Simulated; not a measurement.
Reaction (hydrogenolysis of a C–N bond): `NC1NCO1` + H₂ → `C1NCO1` + NH₃

Isolated molecules relaxed with PBE0-D4/def2-TZVP; ΔE leaves out vibrations. CCSD(T)/CBS is the MP2 limit (def2-TZVPP, def2-QZVPP) plus CCSD(T) − MP2 in def2-TZVPP, frozen cores. This one scheme is used for every species. Functionals use def2-TZVPP. Each species was taken in one conformer, which may not be the lowest.

`NC1NCO1`:

Cartesian coordinates in Å:
```
N -0.835 1.291 -0.742
C -0.448 -0.041 -0.532
N 0.958 -0.386 -0.212
C 0.428 -0.989 1.007
O -0.903 -0.560 0.721
H -0.777 1.593 -1.702
H -0.414 1.954 -0.107
H -0.821 -0.638 -1.374
H 1.495 0.451 -0.022
H 0.505 -2.082 1.010
H 0.811 -0.591 1.954
```

H₂:

```xyz
2

H     0.020   -0.306    0.212
H    -0.020    0.306   -0.212
```

`C1NCO1`:

Cartesian coordinates in Å:
```
C -0.647 -0.453 0.640
N 0.639 -0.646 -0.034
C 0.519 0.756 -0.439
O -0.659 0.940 0.341
H -0.625 -0.639 1.720
H -1.498 -0.988 0.193
H 0.589 -1.291 -0.811
H 1.339 1.398 -0.098
H 0.345 0.923 -1.512
```

NH₃:

```xyz
4

N     0.231    0.104   -0.124
H    -0.609    0.574   -0.439
H     0.110   -0.882   -0.320
H     0.268    0.204    0.883
```

| level | ΔE (kcal/mol) |
| --- | --- |
| B2PLYP | -10.3 |
| HF/def2-TZVPP | -14.3 |
| MP2/def2-TZVPP | -8.9 |
| SCS-MP2/def2-TZVPP | -10.2 |

What does CCSD(T)/CBS give? (An estimate is asked.)

Computed: -9.9 kcal/mol. The listed levels differ from it by -0.4, -4.4, 1.0, -0.3 kcal/mol.

Largest T1 diagnostic among the species: 0.011.

In def2-TZVPP, CCSD(T) changes the Hartree–Fock value by +4.5 kcal/mol (the triples alone add +1.3 kcal/mol) and MP2 changes it by +5.4 kcal/mol. From PBE to PBE0 (25 % exact exchange), in def2-TZVPP and without D4, ΔE moves by −1.2 kcal/mol. The D4 term adds +1.8 kcal/mol with B3LYP and +1.0 kcal/mol with PBE0; it sums over pairs of atoms, weighted by their polarisabilities, and B3LYP, whose exchange is more repulsive, gets the larger term.

B3LYP here is the variant with VWN-RPA as its local correlation; programs differ in this.

CCSD(T)/CBS has its own doubt, a few kJ/mol and more with outer-core shells, so smaller differences from it don't rank the levels.

Wall times of runs on species here (2 to 11 atoms): PBE0-D4/def2-TZVPP single point (4 runs), 0.05 to 4.4 s each on 2 to 4 threads; CCSD(T)/def2-QZVPP single point (2 runs), 0.15 to 10 s each on 2 threads; PBE0-D4/def2-TZVP vibrational analysis (3 runs), 0.15 to 89 s each on 2 threads; PBE0-D4/def2-TZVP relaxation (4 runs), 0.15 to 38 s each on 2 to 4 threads; CCSD(T)/def2-TZVPP single point (4 runs), 0.1 s to 2 min each on 2 to 4 threads; MP2/def2-QZVPP single point (2 runs), 20 to 32 s each on 2 to 4 threads. They ran on various AMD EPYC and Arm Neoverse processors (where recorded). Some hosts were shared with other jobs. The program was a development build.
